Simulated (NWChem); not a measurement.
A series in which one site is exchanged, each optimised at B3LYP/6-31G* with NWChem, gas phase unless a solvent is named. Pople sets run with spherical d functions. This build's default masses of Se (78.918 u) and Br (79.917 u) are each other's, which moves their modes by up to 0.6 %.

A: C=C(F)Cl (C2H2ClF; site = Cl)
B: FC=C (C2H3F; site = H)
C: BrC(F)=C (C2H2BrF; site = Br)
D: C=C(F)F (C2H2F2; site = F)

```
quantity                                               A      B     C      D
---------------------------------------------------  ---  -----  ----  -----
highest harmonic frequency (cm⁻¹), B3LYP/6-31G*      [?]   3286  3307   3321
vertical ionisation energy, ΔSCF, PBE/def2-SVP (eV)  [?]  10.31  9.61  10.25
static polarisability, PBE/def2-SVPD (bohr³)         [?]   27.9  49.9   28.8
```

### Question
Complete the blanks.

### Answer

- highest harmonic frequency (cm⁻¹), B3LYP/6-31G*, A: 3309
- vertical ionisation energy, ΔSCF, PBE/def2-SVP (eV), A: 9.84
- static polarisability, PBE/def2-SVPD (bohr³), A: 42.2
